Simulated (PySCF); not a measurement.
Gas-phase reaction: 2 CH3OH → CH3COOH + 2 H2

Energies from PySCF, thermal terms from the rigid-rotor harmonic-oscillator model, ideal gas at 1 bar. The comparison is the NASA 1993 polynomial table, which mixes measured and estimated data. † marks an energy on the PBE0/def2-TZVP geometry and frequencies; other levels use their own. CCSD(T) freezes the core. 6-31G* has spherical d functions here. All species are closed-shell singlets. CCSD(T) isn't extrapolated to the basis-set limit.

| level | ΔH°(298 K), kJ |
|---|---|
| table | -30.4 |
| CCSD(T)/def2-SVP† | … |
| CCSD(T)/def2-TZVPP† | -28.8 |
| HF/6-31G* | … |
| M06-2X/def2-TZVP† | -32.5 |
| PBE/def2-TZVP† | -46.0 |
| PBE0/def2-SVP† | -35.5 |
| r2SCAN/def2-TZVP† | … |
| LDA/def2-TZVP† | … |

Q: Complete the blanks.

A: 
- CCSD(T)/def2-SVP†, ΔH°(298 K), kJ: -48.6
- HF/6-31G*, ΔH°(298 K), kJ: -34.4
- r2SCAN/def2-TZVP†, ΔH°(298 K), kJ: -49.7
- LDA/def2-TZVP†, ΔH°(298 K), kJ: -30.0
